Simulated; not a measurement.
Species: C$_{4}$H$_{5}$, charge 0, multiplicity 2. SMILES: C1[C@]2C[C@@H]12
Coordinates optimised at B3LYP-D3(BJ)/def2-TZVP:
```xyz
9

C      0.0558     1.1575     0.2832
C      0.0638    -1.1629     0.2583
C      0.7649     0.0061    -0.3252
C     -0.6769     0.0017    -0.3769
H      0.0231     1.2812     1.3661
H      0.0625     2.0844    -0.2786
H      0.0320    -1.3100     1.3383
H      0.0768    -2.0775    -0.3233
H     -1.4401     0.0072    -1.1389
```
Charge 0, spin multiplicity 2.

Wanted: enthalpy of formation at 298 K, in kcal/mol. Terms: frozen cores in correlated levels; six Cartesian d functions in 6-31G* and its kin unless marked 5d; dispersion terms only where a functional's name holds one; open shells spin-unrestricted; non-relativistic; spin-orbit terms left out. CBS marks a two-point X^-3 extrapolation of the correlation energy; Hartree-Fock from the larger set. [CCSD(T)-MP2]/basis is that difference in the basis named. Ab initio and DFT rows: single points at B3LYP-D3(BJ) geometries, with unscaled harmonic terms from B3LYP/6-31G* at its own minima, enthalpies of formation by atomisation with measured atoms.

```csv
species,coefficient,"E at MP2/6-31G*, Eh","E at PBE/def2-TZVPD, Eh","H(298 K) - E, kcal/mol"
C4H5 (the radical above),+1,-154.71226,-155.11059,49.17
C atom,-4,-37.73297,-37.79605,-
H atom,-5,-0.49823,-0.49962,-
```

The atoms take no thermal term, since their enthalpies of formation at 0 K are used: the result is the sum of coefficient times E, plus the molecule's thermal term, plus number times (enthalpy of formation minus H(298) - H(0)) over the atoms. Measured values of the atoms (G2/97 table in ASE), kcal/mol:

```csv
atom,number,enthalpy of formation of the gas at 0 K,H(298) - H(0) of the element's standard state
C,4,169.98,0.25
H,5,51.63,1.01
```

Coupled cluster is a level with limits of its own, used here on species with T1 under 0.025 (0.045 for open shells) and stable references: RI-MP2/CBS(cc-pVTZ,cc-pVQZ)+[CCSD(T)-MP2]/cc-pVTZ. Value to compare with, RI-MP2/CBS(cc-pVTZ,cc-pVQZ)+[CCSD(T)-MP2]/cc-pVTZ: 118.2 kcal/mol. 1 Eh = 627.5095 kcal/mol.

Question: Compute it at each level from the table, and compare with RI-MP2/CBS(cc-pVTZ,cc-pVQZ)+[CCSD(T)-MP2]/cc-pVTZ.

Answer: 
- MP2/6-31G*: the sum of coefficient times E is -1.28923 Eh, or -809.00 kcal/mol; the thermal terms add 49.17; the atoms' measured terms add 932.02. Result: 172.2 kcal/mol. Its difference against RI-MP2/CBS(cc-pVTZ,cc-pVQZ)+[CCSD(T)-MP2]/cc-pVTZ is 54.0 kcal/mol.
- PBE/def2-TZVPD: the sum of coefficient times E is -1.42829 Eh, or -896.27 kcal/mol; the thermal terms add 49.17; the atoms' measured terms add 932.02. Result: 84.9 kcal/mol. Its difference against RI-MP2/CBS(cc-pVTZ,cc-pVQZ)+[CCSD(T)-MP2]/cc-pVTZ is -33.3 kcal/mol.
